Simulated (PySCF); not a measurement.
# C2H4O2 (SMILES C=C(O)O): HF/aug-cc-pVDZ (density fitting with cc-pvdz-jkfit)

Aim: the vertical ionisation energy of C2H4O2 at HF/aug-cc-pVDZ (density fitting with cc-pvdz-jkfit), from 2 runs. The job is set up through a Python script.

The results are computed with PySCF 2.14.0.

2 further runs of the same task are left out: 2 set aside as unsound or not needed.

## 1. The system as given

C2H4O2: 8 atoms, total charge 0, spin state singlet. As SMILES, `C=C(O)O`. Geometry: relaxed at PBE0-D4/def2-TZVP. This is one conformer, not always the lowest.

Bond lengths: C1–C2 1.330 Å, C2–O3 1.339 Å, C2–O4 1.354 Å, C1–H5 1.079 Å, C1–H6 1.080 Å, O3–H7 0.963 Å, O4–H8 0.961 Å. Angles: C1–C2–O3 123.4°, C1–C2–O4 126.2°, O3–C2–O4 110.4°, C2–C1–H5 119.9°, C2–C1–H6 120.8°, C2–O3–H7 108.1°, C2–O4–H8 109.2°, H5–C1–H6 119.3°.

## 2. The energy at HF/aug-cc-pVDZ (density fitting with cc-pvdz-jkfit)

input.py

```python
# C=C(O)O
from pyscf import gto, scf

molecule = gto.M(
    atom='''
C     -0.861900     0.309200    -0.656600
C      0.226400     0.062700     0.067600
O      1.269600     0.899800     0.139400
O      0.450100    -1.036800     0.824600
H     -0.934000     1.223000    -1.225100
H     -1.679700    -0.396100    -0.683800
H      1.929700     0.505200     0.718800
H     -0.308000    -1.624300     0.759300
''',
    verbose=3,
    basis='aug-cc-pvdz',
    max_memory=1860,
)

mf = scf.RHF(molecule)
mf = mf.density_fit(auxbasis='cc-pvdz-jkfit')
mf.conv_tol = 1e-10
mf.kernel()
if not mf.converged:
    mf = mf.newton().run(mf.mo_coeff, mf.mo_occ)

e_final = mf.e_tot
print('Final energy', e_final)
```

On the command line:

```
OMP_NUM_THREADS=1 python input.py
```

The log of the run:

```text
converged SCF energy = -227.803401768563
Final energy -227.80340176856288
```

Wall time 1.3 s (1 thread of Arm Neoverse V2, shared host); peak memory 0.15 GiB.

## 3. The doublet cation

run.py

```python
from pyscf import gto

system = gto.M(
    atom='''
C     -1.628755     0.584303    -1.240794
C      0.427834     0.118486     0.127745
O      2.399196     1.700376     0.263428
O      0.850566    -1.959268     1.558268
H     -1.765004     2.311135    -2.315103
H     -3.174173    -0.748521    -1.292195
H      3.646605     0.954690     1.358335
H     -0.582036    -3.069482     1.434869
''',
    max_memory=1860,
    verbose=3,
    spin=1,
    basis='aug-cc-pvdz',
    unit='bohr',
    charge=1,
)

mf = system.UHF()
mf = mf.density_fit(auxbasis='cc-pvdz-jkfit')
mf.conv_tol = 1e-10
mf.kernel()
if not mf.converged:
    mf = mf.newton().run(mf.mo_coeff, mf.mo_occ)

energy = mf.e_tot
print(f'total energy: {energy:.8f} hartree')
```

On the command line:

```
OMP_NUM_THREADS=1 python run.py
```

The log of the run:

```text
converged SCF energy = -227.520929758604  <S^2> = 0.76016096  2S+1 = 2.0101353
total energy: -227.52092976 hartree
```

It took 3.3 s on 1 thread of Arm Neoverse V2, shared host; peak memory 0.2 GiB.

## 4. Summary of results

Level: HF/aug-cc-pVDZ (density fitting with cc-pvdz-jkfit).

```
                                          quantity          value
                      singlet C2H4O2: total energy  -227.80340 Eh
                     singlet C2H4O2: dipole moment         1.82 D
                       singlet C2H4O2: HOMO energy       -9.09 eV
                       singlet C2H4O2: LUMO energy        0.87 eV
                     singlet C2H4O2: HOMO–LUMO gap        9.96 eV
                      doublet cation: total energy  -227.52093 Eh
doublet cation: HOMO energy (highest over α and β)      -18.71 eV
 doublet cation: LUMO energy (lowest over α and β)       -6.49 eV
                              doublet cation: ⟨S²⟩          0.760
vertical ionisation energy (to the doublet cation)       7.686 eV
```

**Reading.** Removing an electron at fixed nuclei costs 7.69 eV (177 kcal/mol). −ε(HOMO) before ionisation, 9.09 eV, is 1.40 eV above this ionisation energy. Mulliken charges (doublet cation) run from -0.60 on O4 to +1.35 on C2; in a basis this large or diffuse they mean little.
